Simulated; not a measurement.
Ideal-gas functions of H₄NSi, SMILES `[NH][SiH3]` radical at 298.15 K and 1 bar, from a frequency run at PBE0-D4/def2-TZVP.

Molar mass 46.13 g/mol, point group Cs (symmetry number 1), electronic degeneracy 2, moments of inertia 6.75, 37.657, 38.491 u Å². Harmonic wavenumbers (cm⁻¹, unscaled): 51, 553, 622, 765, 887, 909, 947, 956, 2194, 2197, 2255, 3480.

Use S(trans) = R[1.5 ln M + 2.5 ln T − 1.1517]; rotational temperatures θ = 24.2544 K / I; S(rot) = R[ln(√π/σ · √(T³/θAθBθC)) + 1.5]; for each mode x = 1.438777 ν̃/T, S = R[x/(eˣ − 1) − ln(1 − e⁻ˣ)] and H = RT x/(eˣ − 1); 1 cm⁻¹ = 0.0119627 kJ/mol; R = 8.31446 J/(mol·K).

By hand: the entropy, in J/(mol·K).

Translation 156.6. Rotation: θ = 3.5932, 0.6441, 0.6301 K, giving 86.7. Vibration, mode by mode: 19.99, 2.25, 1.73, 0.99, 0.62, 0.56, 0.48, 0.47, 0.00, 0.00, 0.00, 0.00, in all 27.1. Electronic 5.8. Sum 276.2 J/(mol·K).

By hand: H − E and G − E in kJ/mol, counted from the electronic energy.

Zero-point energy ½ × 15816 × 0.0119627 = 94.6; thermal vibration 3.8; translation, rotation and pV give 4 RT = 9.9. H − E = 108.3 kJ/mol, and G − E = 108.3 − 298.15 × 276.2/1000 = 26.0 kJ/mol.

Vibration gives 10 % of the entropy, 20.0 J/(mol·K) of it from the mode under 150 cm⁻¹: soft modes count most, and the harmonic formula is weakest for them.

Wall times of runs on this molecule (6 atoms): PBE0-D4/def2-TZVP relaxation, 10 s; PBE0-D4/def2-TZVP vibrational analysis, 31 s. They ran on 2 threads (processor not recorded). The program was a development build.
